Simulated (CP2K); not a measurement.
# Si2NH7 (SMILES [SiH3]N[SiH3]): GFN2-xTB

Aim: the energy change on altering one bond length of Si2NH7 at GFN2-xTB, from 2 runs. 

Program for the calculation: CP2K 2026.2.

2 further runs of the same task are left out: 1 that didn't finish, 1 set aside as unsound or not needed.

## 1. The structure to begin with

The species is Si2NH7 (10 atoms), meant as a singlet with charge 0. SMILES: `[SiH3]N[SiH3]`. The shape is that of a PBE0-D4/def2-TZVP optimisation.

Bond lengths: Si1–N2 1.726 Å, N2–Si3 1.726 Å, Si1–H4 1.484 Å, Si1–H5 1.490 Å, Si1–H6 1.488 Å, N2–H7 1.011 Å, Si3–H8 1.484 Å, Si3–H9 1.488 Å, Si3–H10 1.490 Å. Some angles: Si1–N2–Si3 128.9°, Si1–N2–H7 115.5°, Si3–N2–H7 115.5°, N2–Si1–H4 107.4°, N2–Si1–H5 112.6°, N2–Si1–H6 110.9°, N2–Si3–H8 107.4°, N2–Si3–H9 110.9°, N2–Si3–H10 112.6°, H4–Si1–H5 109.0°.

## 2. The energy at GFN2-xTB

Contents of molecule.inp:

```
&GLOBAL
   PROJECT_NAME molecule
   RUN_TYPE ENERGY
   PRINT_LEVEL MEDIUM
&END

&FORCE_EVAL
   METHOD QUICKSTEP
   &DFT
      &QS
         METHOD XTB
         EPS_DEFAULT 1.0E-10
         &XTB
            GFN_TYPE TBLITE
            &TBLITE
               METHOD GFN2
            &END
            CHECK_ATOMIC_CHARGES F
         &END
      &END
      &POISSON
         PERIODIC NONE
         POISSON_SOLVER ANALYTIC
      &END
      &SCF
         SCF_GUESS ATOMIC
         EPS_SCF 1.0E-07
         MAX_SCF 150
         ADDED_MOS 2
         &DIAGONALIZATION
            ALGORITHM STANDARD
         &END
         &MIXING
            METHOD DIRECT_P_MIXING
            ALPHA 0.4
         &END
         &SMEAR ON
            METHOD FERMI_DIRAC
            ELECTRONIC_TEMPERATURE [K] 300
         &END
      &END
      &PRINT
         &MOMENTS
            PERIODIC F
            REFERENCE COM
            MAX_MOMENT 1
         &END
         &MO ON
            ENERGIES T
            OCCUPATION_NUMBERS T
            NDIGITS 6
            &EACH
               QS_SCF 0
            &END
            ADD_LAST NUMERIC
         &END
         &HIRSHFELD OFF
         &END
      &END
   &END
   # atoms, cell and kinds
   &SUBSYS
      # vacuum box
      &CELL
         ABC 14.7 13.7 14.2
         PERIODIC NONE
      &END
      &COORD
         UNIT bohr
         Si    -1.9706064     1.4331494    -1.6629401
         N      0.2267482     0.9456379     0.6966853
         Si     1.8818460    -1.7673853     1.4274802
         H     -2.5957467    -1.0719660    -2.7556742
         H     -1.0058634     3.1092798    -3.7087576
         H     -4.2977663     2.6334467    -0.6357795
         H      0.6840620     2.4893173     1.7252066
         H      0.7617297    -3.8593688    -0.0656491
         H      1.6955379    -2.3489674     4.1731200
         H      4.6200591    -1.5631437     0.8063083
      &END
      &TOPOLOGY
         &CENTER_COORDINATES
         &END
      &END
   &END
&END
```

Launch:

```
$ OMP_NUM_THREADS=1 cp2k.psmp -i molecule.inp > molecule.out 2>&1
```

Log:

```text
CP2K| version string:                                       CP2K version 2026.2
[...]
 GLOBAL| Method name                                                        CP2K
[...]
 GLOBAL| Run type                                                         ENERGY
[...]
                             - Atoms:                                         10
[...]
                             - Spherical basis functions:                     29
[...]
 Number of electrons:                                                         20
[...]
  *** SCF run converged in    18 steps ***
[...]
  Fermi energy:                                                -0.22698760196239
[...]
 TB_DIPOLE| Moment [Debye]          0.12868489       0.33390159       0.18540936
 TB_DIPOLE| Derivative [a.u.]       0.00000000       0.00000000       0.00000000
[...]
 ENERGY| Total FORCE_EVAL ( QS ) energy [hartree]             -9.992366151367362
[...]
```

It took 0.3 s on 1 thread of Arm Neoverse V1, shared host.

## 3. The distorted shape

Contents of gas.inp:

```
&GLOBAL
 PROJECT_NAME gas
 RUN_TYPE ENERGY
 PRINT_LEVEL MEDIUM
&END

&FORCE_EVAL
 METHOD Quickstep
 &DFT
  CHARGE 0
  MULTIPLICITY 1
  ! Quickstep
  &QS
   METHOD XTB
   EPS_DEFAULT 1.0E-10
   &XTB
    GFN_TYPE TBLITE
    &TBLITE
     METHOD GFN2
    &END
    CHECK_ATOMIC_CHARGES F
   &END
  &END
  ! no periodic images
  &POISSON
   PERIODIC NONE
   POISSON_SOLVER ANALYTIC
  &END
  ! SCF settings
  &SCF
   SCF_GUESS ATOMIC
   EPS_SCF 1.0E-07
   MAX_SCF 150
   ADDED_MOS 2
   &DIAGONALIZATION
    ALGORITHM STANDARD
   &END
   &MIXING
    METHOD DIRECT_P_MIXING
    ALPHA 0.4
   &END
   &SMEAR ON
    METHOD FERMI_DIRAC
    ELECTRONIC_TEMPERATURE [K] 300
   &END
  &END
  ! extra output
  &PRINT
   &MOMENTS
    PERIODIC F
    REFERENCE COM
    MAX_MOMENT 1
   &END
   &MO ON
    ENERGIES T
    OCCUPATION_NUMBERS T
    NDIGITS 6
    &EACH
     QS_SCF 0
    &END
    ADD_LAST NUMERIC
   &END
   &HIRSHFELD OFF
   &END
  &END
 &END
 &SUBSYS
  ! vacuum box
  &CELL
   ABC [angstrom] 14.7 13.7 15.9
   PERIODIC NONE
  &END
  &COORD
   UNIT bohr
   Si    -1.7470310     2.1310630    -4.9577834
   N      0.4503236     1.6435515    -2.5981580
   Si     2.1054214    -1.0694716    -1.8673631
   H     -2.3721713    -0.3740524    -6.0505175
   H     -0.7822880     3.8071934    -7.0036009
   H     -4.0741909     3.3313604    -3.9306228
   H      0.9076373     3.1872310    -1.5696368
   H      0.9853051    -3.1614551    -3.3604924
   H      1.6955379    -2.3489674     4.1731200
   H      4.8436345    -0.8652300    -2.4885350
  &END
  &TOPOLOGY
   &CENTER_COORDINATES
   &END
  &END
 &END
&END
```

Launch:

```
$ OMP_NUM_THREADS=1 cp2k.psmp -i gas.inp > gas.out 2>&1
```

Log:

```text
CP2K| version string:                                       CP2K version 2026.2
[...]
 GLOBAL| Method name                                                        CP2K
[...]
 GLOBAL| Run type                                                         ENERGY
[...]
 GENERATE| WARNING:: No connections detected for Hydrogen - Atom Nr:         9 !
 GENERATE|  Preliminary Number of Bonds generated:                             0
 GENERATE|  Achieved consistency in connectivity generation.
[...]
                             - Atoms:                                         10
[...]
                             - Spherical basis functions:                     29
[...]
 Number of electrons:                                                         20
[...]
  *** SCF run converged in    28 steps ***
[...]
  Fermi energy:                                                -0.31371637093767
[...]
 TB_DIPOLE| Moment [Debye]          0.02493829       1.73840202      -4.72910742
 TB_DIPOLE| Derivative [a.u.]       0.00000000       0.00000000       0.00000000
[...]
 ENERGY| Total FORCE_EVAL ( QS ) energy [hartree]             -9.857112142977684
[...]
```

Run time: 0.32 s. Hardware: 1 thread of Arm Neoverse V1, shared host.

## 4. Outcome

At GFN2-xTB:

```
                                                          quantity          value
                                         first shape: total energy    -9.99237 Eh
            first shape: dipole moment (from atomic charges alone)         0.40 D
                                          first shape: HOMO energy      -10.32 eV
                                          first shape: LUMO energy       -5.28 eV
                                        first shape: HOMO–LUMO gap        5.04 eV
                                    first shape: dispersion energy  -15.94 kJ/mol
                                     distorted shape: total energy    -9.85711 Eh
        distorted shape: dipole moment (from atomic charges alone)         5.04 D
                                      distorted shape: HOMO energy       -8.90 eV
                                      distorted shape: LUMO energy       -8.18 eV
                                    distorted shape: HOMO–LUMO gap        0.72 eV
                                distorted shape: dispersion energy  -17.96 kJ/mol
energy change with the Si3–H9 bond stretched from 1.488 to 3.275 Å       3.680 eV
```

One bond (distorted shape) is far stretched, which a spin-restricted single reference describes badly. With the Si3–H9 bond stretched from 1.488 to 3.275 Å the energy rises by 3.68 eV (85 kcal/mol). The first shape isn't relaxed at this level, so the change isn't measured from a minimum. A restricted reference can't describe the breaking bond well at this length. The dipole (first shape) comes from point charges on the atoms alone, without atomic dipoles, so it is partial. The dipole (distorted shape) comes from point charges on the atoms alone, without atomic dipoles, so it is partial.
